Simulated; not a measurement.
System: CH₈Si₂, charge 0, multiplicity 1. SMILES: [SiH3]C[SiH3]
Geometry: optimised at B3LYP-D3(BJ)/def2-TZVP.


Wanted: enthalpy of formation at 298 K (from the atomisation energy, B3LYP-D3(BJ)/def2-TZVP harmonic zero-point and thermal terms from the program, and the atoms' enthalpies of formation in the G2/97 table, which holds older values for B and Si; no spin-orbit terms, and no core term in the frozen-core levels), in kcal/mol. Correlated levels leave the core frozen unless marked. UHF or UKS for open shells. No spin-orbit coupling. No relativistic terms. The coupled-cluster limit lacks core correlation, which all-electron functionals hold. Basis-set limits of correlation are two-point, X^-3; Hartree-Fock from the larger set. The bracket is a focal-point correction in the basis named.

| level | program | enthalpy of formation at 298 K (kcal/mol) |
|---|---|---|
| HF/STO-3G | unnamed code | -51.8 |
| HF/6-31G* | unnamed code | 198.2 |
| BLYP/def2-TZVPD | unnamed code | 22.4 |
| revPBE-D4/def2-TZVPD | unnamed code + dftd4 | 19.2 |

Question: Predict the RI-MP2/CBS(aug-cc-pV(T+d)Z,aug-cc-pV(Q+d)Z)+[CCSD(T)-MP2]/aug-cc-pV(T+d)Z result.

Answer: -2.5 kcal/mol, so revPBE-D4/def2-TZVPD differs from it by 21.7 kcal/mol.
